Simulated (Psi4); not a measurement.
**SiH3F (SMILES F[SiH3]) at B2PLYP/def2-TZVPP (density fitting for correlation)**

Aim: the vertical singlet–triplet gap of SiH3F at B2PLYP/def2-TZVPP (density fitting for correlation), from 2 runs. 

Program for the calculation: Psi4 1.11.

4 further runs of the same task are left out: 4 set aside as unsound or not needed.

### 1 The molecule

SiH3F: 5 atoms, total charge 0, spin state singlet. SMILES: `F[SiH3]`. The shape is that of a PBE0-D4/def2-TZVP optimisation.

Bond lengths: F1–Si2 1.600 Å, Si2–H3 1.482 Å, Si2–H4 1.482 Å, Si2–H5 1.482 Å. Angles: F1–Si2–H3 108.3°, F1–Si2–H4 108.3°, F1–Si2–H5 108.3°, H3–Si2–H4 110.6°, H3–Si2–H5 110.6°, H4–Si2–H5 110.6°.

### 2 The energy at B2PLYP/def2-TZVPP (density fitting for correlation)

Contents of calc.py:

```python
import psi4

psi4.set_memory(1600000000)
psi4.set_num_threads(1)
psi4.core.set_output_file('fh3si.out', False)

molecule = psi4.geometry("""
0 1
F     -2.40864492     0.30764741     1.62138501
Si     0.08182514    -0.03647171    -0.05801459
H     -0.69504127    -0.36396125    -2.72819761
H      1.45244350    -2.30149745     0.85340032
H      1.66390385     2.25519916     0.23319220
units bohr
symmetry c1
""")

options = {'puream': True, 'e_convergence': 1e-09, 'd_convergence': 1e-08, 'scf_type': 'pk', 'dft_radial_points': 99, 'dft_spherical_points': 590, 'num_frozen_docc': 6}
psi4.set_options(options)

e_tot, wfn = psi4.energy("b2plyp/def2-TZVPP", molecule=molecule, return_wfn=True)
print(f'total energy {e_tot:.8f} hartree = {e_tot * 27.211386:.5f} eV')
```

Started as:

```console
$ python calc.py
```

fh3si.out:

```text
[...]
  Running in c1 symmetry.
[...]
  Nuclear repulsion =   63.042807294126760
[...]
  Multiplicity = 1
[...]
  Nalpha       = 13
  Nbeta        = 13
[...]
    Number of basis functions: 115
[...]
   @RKS iter   1:  -390.90092664966943   -5.02197e-01   3.43132e-03 ADIIS/DIIS
[...]
   @RKS iter   9:  -390.94584843075660   -7.67386e-12   4.67322e-09 DIIS
[...]
    Orbital Energies [Eh]
    ---------------------
    Doubly Occupied:
       1A    -67.266214     2A    -25.348363     3A     -5.662261
       4A     -3.917964     5A     -3.915792     6A     -3.915792
       7A     -1.354101     8A     -0.654072     9A     -0.541842
      10A     -0.541841    11A     -0.535773    12A     -0.409817
      13A     -0.409801
[...]
  @RKS Final Energy:  -390.94584843075660
   => Energetics <=
    Nuclear Repulsion Energy =             63.0428072941267601
    One-Electron Energy =                -667.8937732985598359
    Two-Electron Energy =                 229.4589279325429061
    DFT Exchange-Correlation Energy =     -15.5538103588665013
    Empirical Dispersion Energy =           0.0000000000000000
    VV10 Nonlocal Energy =                  0.0000000000000000
    Total Energy =                       -390.9458484307566550
[...]
 Multipole Moments:
 ------------------------------------------------------------------------------------
     Multipole            Electronic (a.u.)      Nuclear  (a.u.)        Total (a.u.)
 ------------------------------------------------------------------------------------
 L = 1.  Multiply by 2.5417464519 to convert [e a0] to [Debye]
 Dipole X            :         -2.7847085            3.2256518            0.4409433
 Dipole Y            :          0.3849280           -0.4457978           -0.0608698
 Dipole Z            :          1.8780749           -2.1753133           -0.2972383
 Magnitude           :                                                    0.5352445
[...]
```

On the terminal:

```text
total energy -391.06888012 hartree = -10641.52625 eV
```

Wall time 17 s (1 thread of Intel Xeon at 2.80GHz (Skylake/Cascade Lake), shared host); peak memory 0.68 GiB.

### 3 The triplet, same level

Contents of fh3si.dat:

```
memory 1.6 GB

molecule system {
  0 3
  F
  Si 1 R2
  H 2 R3 1 A3
  H 2 R4 3 A4 1 D4
  H 2 R5 4 A5 3 D5

  R2 = 1.59994
  R3 = 1.481757
  A3 = 108.32834
  R4 = 1.48166
  A4 = 110.58575
  D4 = 118.57536
  R5 = 1.481652
  A5 = 110.58883
  D5 = -122.84593
  symmetry c1
  no_reorient
  no_com
}

set reference uks
set puream true
set e_convergence 1e-09
set d_convergence 1e-08
set scf_type pk
set dft_radial_points 99
set dft_spherical_points 590
set num_frozen_docc 6
set maxiter 100

result, w = energy('b2plyp/def2-TZVPP', return_wfn=True)
print_variables()
```

Started as:

```console
$ psi4 -n 1 fh3si.dat fh3si.out
```

fh3si.out:

```text
[...]
  Running in c1 symmetry.
[...]
  Nuclear repulsion =   63.042811053705492
[...]
  Multiplicity = 3
[...]
  Nalpha       = 14
  Nbeta        = 12
[...]
    Number of basis functions: 115
[...]
   @UKS iter   1:  -390.58655136495804   -1.87823e-01   3.65119e-03 DIIS/ADIIS
[...]
   @UKS iter  44:  -390.65371903814150   -5.46834e-11   2.32156e-09 DIIS
[...]
   @S^2 Observed:                2.009295566E+00
[...]
    Orbital Energies [Eh]
    ---------------------
    Alpha Occupied:
       1A    -67.295287     2A    -25.370131     3A     -5.689197
       4A     -3.949068     5A     -3.944177     6A     -3.941160
       7A     -1.376971     8A     -0.713456     9A     -0.600943
      10A     -0.568197    11A     -0.558366    12A     -0.499493
      13A     -0.439200    14A     -0.123001
    Alpha Virtual:
      15A      0.063626    16A      0.065667    17A      0.083466
      18A      0.167311    19A      0.189166    20A      0.199021
      21A      0.237410    22A      0.255898    23A      0.265333
      24A      0.311862    25A      0.320905    26A      0.403598
[...]
  @UKS Final Energy:  -390.65371903814150
   => Energetics <=
    Nuclear Repulsion Energy =             63.0428110537054920
    One-Electron Energy =                -667.0571406241581371
    Two-Electron Energy =                 228.8611221787514864
    DFT Exchange-Correlation Energy =     -15.5005116464402946
    Empirical Dispersion Energy =           0.0000000000000000
    VV10 Nonlocal Energy =                  0.0000000000000000
    Total Energy =                       -390.6537190381415030
[...]
 Multipole Moments:
 ------------------------------------------------------------------------------------
     Multipole            Electronic (a.u.)      Nuclear  (a.u.)        Total (a.u.)
 ------------------------------------------------------------------------------------
 L = 1.  Multiply by 2.5417464519 to convert [e a0] to [Debye]
 Dipole X            :          0.0036000           -0.0000732            0.0035268
 Dipole Y            :         -0.5060878           -0.0001373           -0.5062251
 Dipole Z            :         -3.4892189            3.9160632            0.4268443
 Magnitude           :                                                    0.6621725
[...]
```

Run time: 97 s. Hardware: 1 thread of Intel Xeon at 2.80GHz (Skylake/Cascade Lake), shared host; peak memory 0.68 GiB.

### 4 What came out

At B2PLYP/def2-TZVPP (density fitting for correlation), 6 core orbitals frozen:

| quantity | value |
| --- | --- |
| singlet: total energy | -391.06888 Eh |
| singlet: HOMO energy (SCF part's orbitals) | -11.15 eV |
| singlet: LUMO energy (SCF part's orbitals) | 1.00 eV |
| singlet: HOMO–LUMO gap (SCF part's orbitals) | 12.15 eV |
| triplet: total energy | -390.78179 Eh |
| triplet: HOMO energy (SCF part's orbitals) (highest over α and β) | -3.35 eV |
| triplet: ⟨S²⟩ | 2.009 |
| vertical energy of the triplet above the singlet | 7.812 eV |

In words: At this shape the triplet lies 7.81 eV (180 kcal/mol) above the singlet.
